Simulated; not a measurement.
# BNH (quartet): trial inputs and their diagnosis at scale of all distances = 1.126

1 input is run for BNH (quartet) as typed; the log has to tell whether the result can be used and what must change.

Program: an electronic-structure code, Gaussian basis. Level of theory: the settings change from run to run. These are calculated values, not measurements.

13 further runs of the same task are left out: 1 for a mislabelled method, 10 that didn't finish, 2 set aside as unsound or not needed.

### Step 1. The system

The geometry derives from a PBE0/def2-TZVP stationary point (not a proven minimum). All distances are scaled together.

3 atoms, charge 0, spin multiplicity 4.

Atoms are counted from 1 here; the program's logs count them from 0.

Bond lengths: B1–N2 1.650 Å, N2–H3 1.160 Å. Angles: B1–N2–H3 111.7°.

### Step 2. Input 1

The input, in.yaml:

```yaml
crystal:
  periodic: [false, false, false]
  atoms:
    - {symbol: B, position_ang: [0.000000, 0.089801, 0.972611]}
    - {symbol: N, position_ang: [0.000000, -0.132437, -0.662006]}
    - {symbol: H, position_ang: [0.000000, 0.877205, -1.232597]}
basis:
  gaussian: {orbitals: cc-pVDZ, fitting: {mean_field: def2-universal-jkfit}}
magnetization: {spin_polarized: false, initial_magnetization: 3}
hamiltonian: {xc: pbe}
correlation: {method: fic_mrcisd_q, electrons: valence, active_space: {window: {electrons: 5, orbitals: 5}}}
```

The run is started by

```console
$ dft run in.yaml --threads 1 --pin off --events-out ev --progress --plain --max-ram 2393MiB
```

What it wrote:

```text
Error: invalid value for `correlation.active_space`: it starts from restricted Hartree–Fock orbitals; set hamiltonian.xc: hf without magnetization.spin_polarized
```

Wall time 0.03 s (1 thread of Arm Neoverse V1, shared host).

**Diagnosis.** The run was refused. An active space is asked on a functional's orbitals. Fix: start from Hartree-Fock.

### Step 3. Summary

```csv
input,level,ended,cause,time
1,"MRCISD+Q(5,5)/cc-pVDZ",refused,an active space is asked on a functional's orbitals,0.03 s
```

1 refused.
